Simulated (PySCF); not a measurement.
Method used: PBE0/pcSseg-1 in PySCF (dipole) on a GFN2-xTB geometry, gas phase. One conformer each; commonest isotopes, rigid rotors.

Species:
1. `O=[N+]([O-])C1=CC=CC=C1`
2. `[CH2:1]=[CH:2][CH2:3][P@@:4]1(=[CH2:5])[CH:6]=[CH:7][CH2:8][CH2:9]1` with C1–C2–C3–P4 -112°, C2–C3–P4–C5 -174°, C3–P4–C6–C7 95°, C6–C7–C8–C9 12°, C7–C8–C9–P4 -17°, C3–P4–C9–C8 -92°
3. `[CH3:1]/[C:2](=[CH:3]\[CH2:4][C:5]([NH2:6])=[O:7])[CH:8]([Cl:9])[Cl:10]` with C2–C3–C4–C5 96°, C3–C4–C5–N6 -35°, C4–C5–N6–H 7° and 180°, C1–C2–C8–Cl9 -67°

Rotational constants (MHz) and dipole components (D):

```tsv
set	A	B	C	μa	μb	μc
P	1705	1366	980.7	2.08	3.00	0.60
Q	4033	1310	989.1	4.64	0.00	0.00
R	1926	453.4	403.8	1.49	0.36	0.39
```

Question: Match each set to its species.

Answer: P = 2, Q = 1, R = 3.

- 1 (set Q): mass 123.0 u, 9 heavy atoms, longest extent 5.9 Å, C2v, asymmetric top, Ia, Ib, Ic = 125.3, 385.7, 511.0 u·Å².
- 2 (set P): mass 140.1 u, 9 heavy atoms, longest extent 7.0 Å, C1, asymmetric top, Ia, Ib, Ic = 296.3, 370.0, 515.3 u·Å².
- 3 (set R): mass 181.0 u, 10 heavy atoms, longest extent 7.3 Å, C1, near-prolate asymmetric top, Ia, Ib, Ic = 262.4, 1114.7, 1251.5 u·Å².

Each constant is 505379 MHz·u·Å² over a principal moment. Point groups hold within 0.08 Å; constants that symmetry makes equal can differ a little in the computed geometry, and forbidden dipole components can keep a residue. No structure here is proved a minimum.

Run times: 3 timed runs behind this (PBE0/pcSseg-1 NMR shielding; inputs of 14 to 22 atoms) took 21 s to 1.7 min of wall time each, on one thread of Arm Neoverse N1 or Intel Xeon (where recorded). Some hosts were shared with other jobs.
